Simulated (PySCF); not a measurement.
# CH3P (phosphethene): MP2/STO-3G

Aim: the energy change on altering one bond length of CH3P (phosphethene) at MP2/STO-3G, from 2 runs. The job is set up through a Python script.

The results are computed with PySCF 2.14.0.

7 further runs of the same task are left out: 7 set aside as unsound or not needed.

### Step 1. The molecule

CH3P: 5 atoms, total charge 0, spin state singlet. SMILES: `C=P`. The coordinates come from a GFN2-xTB relaxation.

Bond lengths: C1–P2 1.663 Å, C1–H3 1.078 Å, C1–H4 1.077 Å, P2–H5 1.408 Å. Angles: C1–P2–H5 97.7°, P2–C1–H3 119.7°, P2–C1–H4 124.4°, H3–C1–H4 115.8°.

### Step 2. A single-point energy at MP2/STO-3G

The input, job.py:

```python
from pyscf import gto, scf, mp

mol = gto.M(
    atom='''
C   -0.215490  -0.492820   0.091040
P    0.745240   0.776720   0.571430
H   -0.319450  -1.355480   0.729180
H   -0.760850  -0.526780  -0.836820
H    0.550550   1.598360  -0.554830
''',
    max_memory=1860,
    verbose=3,
    basis='sto-3g',
)

mf = scf.RHF(mol)
mf.conv_tol = 1e-10
mf.kernel()
if not mf.converged:
    mf = mf.newton().run(mf.mo_coeff, mf.mo_occ)

pt = mp.MP2(mf, frozen=6).run()
e_final = pt.e_tot
print('Final energy', e_final)
```

Command:

```
$ OMP_NUM_THREADS=1 python job.py
```

Output:

```text
converged SCF energy = -375.985917589074
E(RMP2) = -376.104142534243  E_corr = -0.118224945168622
E(SCS-RMP2) = -376.113151398219  E_corr = -0.127233809144557
Final energy -376.1041425342426
```

Wall time 0.89 s (1 thread of Intel Xeon Platinum 8259CL at 2.50GHz (Skylake/Cascade Lake), shared host); peak memory 0.12 GiB.

### Step 3. The distorted shape

The input, input.py:

```python
from pyscf import gto, mp

mol = gto.M(
    atom=[
    ('C', (-0.407649, -0.746745, -0.005044)),
    ('P', (0.745240, 0.776720, 0.571430)),
    ('H', (-0.511609, -1.609405, 0.633096)),
    ('H', (-0.953009, -0.780705, -0.932904)),
    ('H', (0.550550, 1.598360, -0.554830)),
],
    basis='sto-3g',
    max_memory=1860,
    spin=0,
    verbose=4,
)

calc0 = mol.RHF()
calc0.conv_tol = 1e-10
calc0.kernel()
if not calc0.converged:
    calc0 = calc0.newton().run(calc0.mo_coeff, calc0.mo_occ)

pt = mp.MP2(calc0, frozen=6).run()
energy = pt.e_tot
print(f'total energy: {energy:.8f} hartree')
```

Command:

```
$ OMP_NUM_THREADS=1 python input.py
```

Output:

```text
PySCF version 2.14.0

[INPUT] num. atoms = 5
[INPUT] num. electrons = 24
[INPUT] charge = 0
[INPUT] spin (= nelec alpha-beta = 2S) = 0
[INPUT] symmetry False subgroup None
[INPUT] Mole.unit = angstrom
[INPUT] Symbol           X                Y                Z      unit          X                Y                Z       unit  Magmom
[INPUT]  1 C     -0.407649000000  -0.746745000000  -0.005044000000 AA   -0.770344964953  -1.411143534888  -0.009531778572 Bohr   0.0
[INPUT]  2 P      0.745240000000   0.776720000000   0.571430000000 AA    1.408299497071   1.467788075472   1.079846199360 Bohr   0.0
[INPUT]  3 H     -0.511609000000  -1.609405000000   0.633096000000 AA   -0.966800892863  -3.041334673506   1.196378050558 Bohr   0.0
[INPUT]  4 H     -0.953009000000  -0.780705000000  -0.932904000000 AA   -1.800926004246  -1.475318634079  -1.762933060511 Bohr   0.0
[INPUT]  5 H      0.550550000000   1.598360000000  -0.554830000000 AA    1.040388717879   3.020462648460  -1.048476745692 Bohr   0.0

nuclear repulsion = 43.0739224477495
number of shells = 11
number of NR pGTOs = 51
number of NR cGTOs = 17
basis = sto-3g
ecp = {}

******** <class 'pyscf.scf.hf.RHF'> ********
method = RHF
initial guess = minao
damping factor = 0
level_shift factor = 0
DIIS = <class 'pyscf.scf.diis.CDIIS'>
diis_start_cycle = 1
diis_space = 8
diis_damp = 0
SCF conv_tol = 1e-10
SCF conv_tol_grad = None
SCF max_cycles = 50
direct_scf = True
direct_scf_tol = 1e-13
Set gradient conv threshold to 1e-05
Initial guess from minao.
init E= -375.392755626135
  HOMO = -0.134070797877207  LUMO = 0.0344043320567889  gap/eV = 4.58444
cycle= 1 E= -375.865674106861  delta_E= -0.473  |g|= 0.252  |ddm|= 2.65
  HOMO = -0.181226662795744  LUMO = 0.174762713055389  gap/eV = 9.68696
cycle= 2 E= -375.869092275073  delta_E= -0.00342  |g|= 0.264  |ddm|= 0.721
  HOMO = -0.173922184484599  LUMO = 0.189047964767106  gap/eV = 9.87692
cycle= 3 E= -375.894387927056  delta_E= -0.0253  |g|= 0.0203  |ddm|= 0.386
  HOMO = -0.186787801529559  LUMO = 0.181380774748327  gap/eV = 10.01838
cycle= 4 E= -375.894620255322  delta_E= -0.000232  |g|= 0.00338  |ddm|= 0.0442
  HOMO = -0.18519313646739  LUMO = 0.182464316384641  gap/eV = 10.00447
cycle= 5 E= -375.894628200323  delta_E= -7.95e-06  |g|= 0.000742  |ddm|= 0.0102
  HOMO = -0.185147944886382  LUMO = 0.182493920232793  gap/eV = 10.00404
cycle= 6 E= -375.894628542469  delta_E= -3.42e-07  |g|= 0.000258  |ddm|= 0.00162
  HOMO = -0.185159426884216  LUMO = 0.182496102421562  gap/eV = 10.00442
cycle= 7 E= -375.89462862076  delta_E= -7.83e-08  |g|= 0.000143  |ddm|= 0.000909
  HOMO = -0.185139353281281  LUMO = 0.182506606851033  gap/eV = 10.00416
cycle= 8 E= -375.894628661033  delta_E= -4.03e-08  |g|= 2.69e-05  |ddm|= 0.00116
  HOMO = -0.185139649822158  LUMO = 0.182511070105684  gap/eV = 10.00429
cycle= 9 E= -375.894628661981  delta_E= -9.48e-10  |g|= 1.24e-06  |ddm|= 0.000187
  HOMO = -0.185138907880915  LUMO = 0.182510625327174  gap/eV = 10.00425
cycle= 10 E= -375.894628661982  delta_E= -1.59e-12  |g|= 1.97e-07  |ddm|= 7.97e-06
  HOMO = -0.185139018410729  LUMO = 0.182510646406085  gap/eV = 10.00426
Extra cycle  E= -375.894628661983  delta_E= -3.41e-13  |g|= 6.93e-08  |ddm|= 4.51e-07
converged SCF energy = -375.894628661983

******** <class 'pyscf.mp.mp2.RMP2'> ********
nocc = 6, nmo = 11
frozen orbitals 6
E(RMP2) = -376.054960583197  E_corr = -0.160331921214734
E(SCS-RMP2) = -376.064655981124  E_corr = -0.170027319141583
E_corr(same-spin) = -0.0258126765185746
E_corr(oppo-spin) = -0.13451924469616
total energy: -376.05496058 hartree
```

Run time: 0.87 s. Hardware: 1 thread of Intel Xeon Platinum 8259CL at 2.50GHz (Skylake/Cascade Lake), shared host; peak memory 0.12 GiB.

### Step 4. Summary of results

Level: MP2/STO-3G, 6 core orbitals frozen.

| quantity | value |
| --- | --- |
| first shape: total energy | -376.10414 Eh |
| first shape: dipole moment (Hartree–Fock density) | 0.36 D |
| first shape: HOMO energy (Hartree–Fock orbitals) | -7.04 eV |
| first shape: LUMO energy (Hartree–Fock orbitals) | 6.50 eV |
| first shape: HOMO–LUMO gap (Hartree–Fock orbitals) | 13.54 eV |
| first shape: correlation energy (6 core orbitals frozen) | -118.2 mEh |
| distorted shape: total energy | -376.05496 Eh |
| distorted shape: dipole moment (Hartree–Fock density) | 0.62 D |
| distorted shape: HOMO energy (Hartree–Fock orbitals) | -5.04 eV |
| distorted shape: LUMO energy (Hartree–Fock orbitals) | 4.97 eV |
| distorted shape: HOMO–LUMO gap (Hartree–Fock orbitals) | 10.00 eV |
| distorted shape: correlation energy (6 core orbitals frozen) | -160.3 mEh |
| energy change with the C1–P2 bond stretched from 1.663 to 1.996 Å | 1.338 eV |

What this shows: With the C1–P2 bond stretched from 1.663 to 1.996 Å the energy rises by 1.34 eV (129 kJ/mol). The first shape isn't relaxed at this level, so the change isn't measured from a minimum. The minimal basis adds a large error of its own. Mulliken charges (distorted shape) of the mean-field density run from -0.24 on C1 to +0.28 on P2; they depend strongly on the basis.
